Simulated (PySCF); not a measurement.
# [HSO2]− (SMILES O=[SH][O-]) at BCCD(T)/STO-3G

Aim: the energy change on altering one bond length of [HSO2]− at BCCD(T)/STO-3G, from 2 runs. 

The calculation is run with PySCF 2.14.0.

8 further runs of the same task are left out: 8 set aside as unsound or not needed.

## 1. The system as given

[HSO2]− has 4 atoms, charge -1, and is taken as a singlet. SMILES: `O=[SH][O-]`. The coordinates come from a GFN2-xTB relaxation.

Bond lengths: O1–S2 1.485 Å, S2–O3 1.486 Å, S2–H4 1.617 Å. Angles: O1–S2–O3 112.7°, O1–S2–H4 101.0°, O3–S2–H4 101.0°.

## 2. The energy at BCCD(T)/STO-3G

calc.py reads:

```python
from pyscf import gto, scf, cc
from pyscf.cc.bccd import bccd_kernel_

mol = gto.M(
    atom='''
O   -1.198220   0.078790   0.730410
S   -0.199070  -0.294820  -0.302710
O    1.007500  -0.941190   0.274450
H    0.389790   1.157220  -0.702150
''',
    max_memory=1860,
    verbose=3,
    charge=-1,
    basis='sto-3g',
)

myscf = scf.RHF(mol)
myscf.conv_tol = 1e-10
myscf.kernel()
if not myscf.converged:
    myscf = myscf.newton().run(myscf.mo_coeff, myscf.mo_occ)

mycc = cc.CCSD(myscf, frozen=7).run()
mycc = bccd_kernel_(mycc, diis=True)
e_t = mycc.ccsd_t()
etot = mycc.e_tot + e_t
print('Final energy', etot)
```

Command:

```console
$ OMP_NUM_THREADS=1 python calc.py
```

The program printed:

```text
converged SCF energy = -540.978714130326
E(CCSD) = -541.1091689183245  E_corr = -0.1304547879980211
BCCD loop starts.

******** <class 'pyscf.cc.ccsd.CCSD'> ********
CC2 = 0
CCSD nocc = 10, nmo = 13
frozen orbitals 7
max_cycle = 50
direct = 0
conv_tol = 1e-07
conv_tol_normt = 1e-05
diis_space = 6
diis_start_cycle = 0
diis_start_energy_diff = 1e+09
Init E_corr(CCSD) = -0.128905800785269
cycle = 1  E_corr(CCSD) = -0.154698894006586  dE = -0.0257930932  norm(t1,t2) = 0.112126
cycle = 2  E_corr(CCSD) = -0.138080350089543  dE = 0.0166185439  norm(t1,t2) = 0.038768
cycle = 3  E_corr(CCSD) = -0.142813726639862  dE = -0.00473337655  norm(t1,t2) = 0.0295448
cycle = 4  E_corr(CCSD) = -0.143008959925022  dE = -0.000195233285  norm(t1,t2) = 0.0108286
cycle = 5  E_corr(CCSD) = -0.143102365340787  dE = -9.34054158e-05  norm(t1,t2) = 0.00175772
cycle = 6  E_corr(CCSD) = -0.143118448175481  dE = -1.60828347e-05  norm(t1,t2) = 0.000782022
cycle = 7  E_corr(CCSD) = -0.143118426907174  dE = 2.12683066e-08  norm(t1,t2) = 0.000376097
cycle = 8  E_corr(CCSD) = -0.143110246746703  dE = 8.18016047e-06  norm(t1,t2) = 0.000158971
cycle = 9  E_corr(CCSD) = -0.143111115376228  dE = -8.68629525e-07  norm(t1,t2) = 6.66155e-05
cycle = 10  E_corr(CCSD) = -0.143112933369093  dE = -1.81799287e-06  norm(t1,t2) = 2.38067e-05
cycle = 11  E_corr(CCSD) = -0.143112583652716  dE = 3.49716377e-07  norm(t1,t2) = 7.59334e-06
cycle = 12  E_corr(CCSD) = -0.143113259960435  dE = -6.76307719e-07  norm(t1,t2) = 3.12741e-06
cycle = 13  E_corr(CCSD) = -0.143113212878753  dE = 4.70816827e-08  norm(t1,t2) = 1.22056e-06
CCSD converged
E(CCSD) = -541.1059465773615  E_corr = -0.1431132128787525
BCC iter:    0  E:    -541.105946577361  dE:    3.222e-03  |t1|:    1.941e-02

******** <class 'pyscf.cc.ccsd.CCSD'> ********
CC2 = 0
CCSD nocc = 10, nmo = 13
frozen orbitals 7
max_cycle = 50
direct = 0
conv_tol = 1e-07
conv_tol_normt = 1e-05
diis_space = 6
diis_start_cycle = 0
diis_start_energy_diff = 1e+09
Init E_corr(CCSD) = -0.141773269999728
cycle = 1  E_corr(CCSD) = -0.140002118401877  dE = 0.0017711516  norm(t1,t2) = 0.0209689
cycle = 2  E_corr(CCSD) = -0.141642885601037  dE = -0.0016407672  norm(t1,t2) = 0.0047349
cycle = 3  E_corr(CCSD) = -0.141119576694785  dE = 0.000523308906  norm(t1,t2) = 0.00305901
cycle = 4  E_corr(CCSD) = -0.141083735257583  dE = 3.58414372e-05  norm(t1,t2) = 0.00085962
cycle = 5  E_corr(CCSD) = -0.141043418554482  dE = 4.03167031e-05  norm(t1,t2) = 0.000272313
cycle = 6  E_corr(CCSD) = -0.141039351816302  dE = 4.06673818e-06  norm(t1,t2) = 0.000131055
cycle = 7  E_corr(CCSD) = -0.141041130206966  dE = -1.77839066e-06  norm(t1,t2) = 6.24572e-05
cycle = 8  E_corr(CCSD) = -0.141042393169009  dE = -1.26296204e-06  norm(t1,t2) = 2.22649e-05
cycle = 9  E_corr(CCSD) = -0.141042415479632  dE = -2.23106228e-08  norm(t1,t2) = 9.81682e-06
CCSD converged
E(CCSD) = -541.106313710388  E_corr = -0.141042415479632
BCC iter:    1  E:    -541.106313710388  dE:   -3.671e-04  |t1|:    3.668e-03

******** <class 'pyscf.cc.ccsd.CCSD'> ********
CC2 = 0
CCSD nocc = 10, nmo = 13
frozen orbitals 7
max_cycle = 50
direct = 0
conv_tol = 1e-07
conv_tol_normt = 1e-05
diis_space = 6
diis_start_cycle = 0
diis_start_energy_diff = 1e+09
Init E_corr(CCSD) = -0.141270423580267
cycle = 1  E_corr(CCSD) = -0.141752129305512  dE = -0.000481705725  norm(t1,t2) = 0.00337287
cycle = 2  E_corr(CCSD) = -0.14138694661447  dE = 0.000365182691  norm(t1,t2) = 0.000910904
cycle = 3  E_corr(CCSD) = -0.141494439938012  dE = -0.000107493324  norm(t1,t2) = 0.000659582
cycle = 4  E_corr(CCSD) = -0.141504867449182  dE = -1.04275112e-05  norm(t1,t2) = 0.000205695
cycle = 5  E_corr(CCSD) = -0.141510204656927  dE = -5.33720775e-06  norm(t1,t2) = 4.76221e-05
cycle = 6  E_corr(CCSD) = -0.141510118221822  dE = 8.64351051e-08  norm(t1,t2) = 1.74717e-05
cycle = 7  E_corr(CCSD) = -0.141509666292681  dE = 4.51929141e-07  norm(t1,t2) = 8.1108e-06
cycle = 8  E_corr(CCSD) = -0.141509498832519  dE = 1.67460162e-07  norm(t1,t2) = 3.2736e-06
cycle = 9  E_corr(CCSD) = -0.141509578506987  dE = -7.96744673e-08  norm(t1,t2) = 1.65774e-06
CCSD converged
E(CCSD) = -541.106236686622  E_corr = -0.1415095785069866
BCC iter:    2  E:    -541.106236686622  dE:    7.702e-05  |t1|:    3.364e-05

******** <class 'pyscf.cc.ccsd.CCSD'> ********
CC2 = 0
CCSD nocc = 10, nmo = 13
frozen orbitals 7
max_cycle = 50
direct = 0
conv_tol = 1e-07
conv_tol_normt = 1e-05
diis_space = 6
diis_start_cycle = 0
diis_start_energy_diff = 1e+09
Init E_corr(CCSD) = -0.141511664808199
cycle = 1  E_corr(CCSD) = -0.141515099519071  dE = -3.43471087e-06  norm(t1,t2) = 2.79397e-05
cycle = 2  E_corr(CCSD) = -0.141513428720831  dE = 1.67079824e-06  norm(t1,t2) = 6.35598e-06
cycle = 3  E_corr(CCSD) = -0.141513921567596  dE = -4.92846765e-07  norm(t1,t2) = 3.71293e-06
cycle = 4  E_corr(CCSD) = -0.141513616426369  dE = 3.05141227e-07  norm(t1,t2) = 1.94781e-06
cycle = 5  E_corr(CCSD) = -0.141513640937933  dE = -2.45115647e-08  norm(t1,t2) = 7.50821e-07
CCSD converged
E(CCSD) = -541.1062363288198  E_corr = -0.1415136409379334
BCC iter:    3  E:    -541.106236328820  dE:    3.578e-07  |t1|:    2.205e-06
CCSD(T) correction = -0.0137865183926762
Final energy -541.1200228472126
```

Wall time 0.72 s (1 thread of Arm Neoverse V2, shared host); peak memory 0.1 GiB.

## 3. The distorted shape at the same level

input.py reads:

```python
from pyscf import gto, cc
from pyscf.cc.bccd import bccd_kernel_

mol = gto.M(
    atom=[
    ('O', (-1.439531, 0.208062, 0.614979)),
    ('S', (-0.440381, -0.165548, -0.418141)),
    ('O', (1.007500, -0.941190, 0.274450)),
    ('H', (0.148479, 1.286492, -0.817581)),
],
    basis='sto-3g',
    charge=-1,
    verbose=4,
    max_memory=1860,
)

mf = mol.RHF()
mf.conv_tol = 1e-10
mf.kernel()
if not mf.converged:
    mf = mf.newton().run(mf.mo_coeff, mf.mo_occ)

mycc = cc.CCSD(mf, frozen=7).run()
mycc = bccd_kernel_(mycc, diis=True)
e_t = mycc.ccsd_t()
e_tot = mycc.e_tot + e_t
print(f'total energy: {e_tot:.8f} hartree')
```

Command:

```console
$ OMP_NUM_THREADS=1 python input.py
```

The program printed:

```text
PySCF version 2.14.0

[INPUT] num. atoms = 4
[INPUT] num. electrons = 34
[INPUT] charge = -1
[INPUT] spin (= nelec alpha-beta = 2S) = 0
[INPUT] symmetry False subgroup None
[INPUT] Mole.unit = angstrom
[INPUT] Symbol           X                Y                Z      unit          X                Y                Z       unit  Magmom
[INPUT]  1 O     -1.439531000000   0.208062000000   0.614979000000 AA   -2.720319337821   0.393180196929   1.162141882359 Bohr   0.0
[INPUT]  2 S     -0.440381000000  -0.165548000000  -0.418141000000 AA   -0.832199480462  -0.312840380469  -0.790171971452 Bohr   0.0
[INPUT]  3 O      1.007500000000  -0.941190000000   0.274450000000 AA    1.903899070499  -1.778591331179   0.518635334887 Bohr   0.0
[INPUT]  4 H      0.148479000000   1.286492000000  -0.817581000000 AA    0.280584645249   2.431117541444  -1.545004174648 Bohr   0.0

nuclear repulsion = 104.655464060429
number of shells = 12
number of NR pGTOs = 60
number of NR cGTOs = 20
basis = sto-3g
ecp = {}

******** <class 'pyscf.scf.hf.RHF'> ********
method = RHF
initial guess = minao
damping factor = 0
level_shift factor = 0
DIIS = <class 'pyscf.scf.diis.CDIIS'>
diis_start_cycle = 1
diis_space = 8
diis_damp = 0
SCF conv_tol = 1e-10
SCF conv_tol_grad = None
SCF max_cycles = 50
direct_scf = True
direct_scf_tol = 1e-13
Set gradient conv threshold to 1e-05
Initial guess from minao.
init E= -541.001222675741
  HOMO = -0.241620126825912  LUMO = 0.103480691161995  gap/eV = 9.39067
cycle= 1 E= -540.690151684798  delta_E= 0.311  |g|= 0.734  |ddm|= 2.96
[... 26 lines left out ...]
converged SCF energy = -541.010587903618
[... 12 lines left out ...]
Init t2, MP2 energy = -541.104267374545  E_corr(MP2) -0.0936794709271519
[... 18 lines left out ...]
CCSD converged
[... 32 lines left out ...]
CCSD converged
[... 29 lines left out ...]
CCSD converged
[... 26 lines left out ...]
CCSD converged
[... 3 lines left out ...]
******** <class 'pyscf.cc.ccsd.CCSD'> ********
CC2 = 0
CCSD nocc = 10, nmo = 13
frozen orbitals 7
max_cycle = 50
direct = 0
conv_tol = 1e-07
conv_tol_normt = 1e-05
diis_space = 6
diis_start_cycle = 0
diis_start_energy_diff = 1e+09
Init E_corr(CCSD) = -0.147955289391114
cycle = 1  E_corr(CCSD) = -0.14795021075714  dE = 5.07863397e-06  norm(t1,t2) = 0.000216208
cycle = 2  E_corr(CCSD) = -0.147955975657715  dE = -5.76490057e-06  norm(t1,t2) = 7.20871e-05
cycle = 3  E_corr(CCSD) = -0.147953539822304  dE = 2.43583541e-06  norm(t1,t2) = 5.60919e-05
cycle = 4  E_corr(CCSD) = -0.14795412141815  dE = -5.81595847e-07  norm(t1,t2) = 1.2966e-05
cycle = 5  E_corr(CCSD) = -0.147953454382133  dE = 6.67036017e-07  norm(t1,t2) = 6.00822e-06
cycle = 6  E_corr(CCSD) = -0.147953620056209  dE = -1.65674076e-07  norm(t1,t2) = 3.58075e-06
cycle = 7  E_corr(CCSD) = -0.147953557663597  dE = 6.23926115e-08  norm(t1,t2) = 1.28929e-06
CCSD converged
E(CCSD) = -541.1389323558923  E_corr = -0.1479535576635971
BCC iter:    3  E:    -541.138932355892  dE:   -3.483e-07  |t1|:    2.344e-05

******** <class 'pyscf.cc.ccsd.CCSD'> ********
CC2 = 0
CCSD nocc = 10, nmo = 13
frozen orbitals 7
max_cycle = 50
direct = 0
conv_tol = 1e-07
conv_tol_normt = 1e-05
diis_space = 6
diis_start_cycle = 0
diis_start_energy_diff = 1e+09
Init E_corr(CCSD) = -0.147953868571165
cycle = 1  E_corr(CCSD) = -0.147954405468023  dE = -5.36896857e-07  norm(t1,t2) = 2.41805e-05
cycle = 2  E_corr(CCSD) = -0.147953992385978  dE = 4.13082044e-07  norm(t1,t2) = 6.42221e-06
cycle = 3  E_corr(CCSD) = -0.147954193773169  dE = -2.01387191e-07  norm(t1,t2) = 4.70903e-06
cycle = 4  E_corr(CCSD) = -0.14795410739633  dE = 8.63768385e-08  norm(t1,t2) = 1.11779e-06
CCSD converged
E(CCSD) = -541.1389322593114  E_corr = -0.1479541073963305
BCC iter:    4  E:    -541.138932259311  dE:    9.658e-08  |t1|:    2.732e-06
CCSD(T) correction = -0.0123409970986637
total energy: -541.15127326 hartree
```

Wall time 0.94 s (1 thread of Arm Neoverse V2, shared host); peak memory 0.12 GiB.

## 4. Outcome

Level: BCCD(T)/STO-3G, 7 core orbitals frozen.

| quantity | value |
| --- | --- |
| first shape: total energy | -541.12002 Eh |
| first shape: correlation energy (7 core orbitals frozen) | -141.3 mEh |
| first shape: (T) correction | -13.79 mEh |
| distorted shape: total energy | -541.15127 Eh |
| distorted shape: correlation energy (7 core orbitals frozen) | -140.7 mEh |
| distorted shape: (T) correction | -12.34 mEh |
| energy change with the S2–O3 bond stretched from 1.486 to 1.783 Å | -0.850 eV |

In words: With the S2–O3 bond stretched from 1.486 to 1.783 Å the energy falls by 0.85 eV (19.6 kcal/mol). The first shape isn't relaxed at this level, so the change isn't measured from a minimum. The minimal basis adds a large error of its own. The triples (first shape) make up 9.8 % of the correlation energy. The triples (distorted shape) make up 8.8 % of the correlation energy.
